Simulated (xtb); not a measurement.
xtb input (GFN1-xTB):

```bash
xtb mol.xyz --gfn 1 --opt tight --chrg 0 --uhf 0
```
mol.xyz:
```
9

C      1.28821393     0.13704514     0.01192045
C      0.00466619     0.47258385     0.00111358
H      1.60232982    -0.90099925     0.01239769
H      2.07098219     0.88456380     0.02066987
H     -0.26121508     1.52666987     0.00110742
C     -1.13838143    -0.49205935    -0.01137507
H     -0.78875001    -1.52536103    -0.01056700
H     -1.78307485    -0.34713453     0.86039285
H     -1.76726422    -0.34315674    -0.89395457
```

End of the output:

```
Topologies differ in total number of bonds
Writing topology from bond orders to xtbtopo.mol

 dipole moment from electron density (au)
     X       Y       Z
  -0.1681  -0.0141  -0.0015  total (Debye):    0.429

           -------------------------------------------------
          |                Geometry Summary                 |
           -------------------------------------------------

      molecular mass/u    :       42.0798522
   center of mass at/Å    :        0.0194069       0.0171660       0.0002138
  moments of inertia/u·Å² :        0.1087276E+02   0.5362993E+02   0.6136878E+02
rotational constants/cm⁻¹ :        0.1550447E+01   0.3143326E+00   0.2746939E+00

 * 7 selected distances

     #   Z          #   Z                                           value/Å
     1   6 C        2   6 C                                       1.3226185 (max)
     1   6 C        3   1 H                                       1.0828215
     1   6 C        4   1 H                                       1.0818259 (min)
     2   6 C        5   1 H                                       1.0871944
     6   6 C        7   1 H                                       1.0906346
     6   6 C        8   1 H                                       1.0920495
     6   6 C        9   1 H                                       1.0920495

 * 2 distinct bonds (by element types)

   Z      Z             #   av. dist./Å        max./Å        min./Å
   1 H    6 C           6     1.0877626     1.0920495     1.0818259
   6 C    6 C           1     1.3226185     1.3226185     1.3226185

optimized geometry written to: xtbopt.xyz

           -------------------------------------------------
          | TOTAL ENERGY               -9.546164073045 Eh   |
          | GRADIENT NORM               0.000066565174 Eh/α |
          | HOMO-LUMO GAP               5.416567653387 eV   |
           -------------------------------------------------

------------------------------------------------------------------------
------------------------------------------------------------------------
 total:
 SCF:
 ANC optimizer:
```
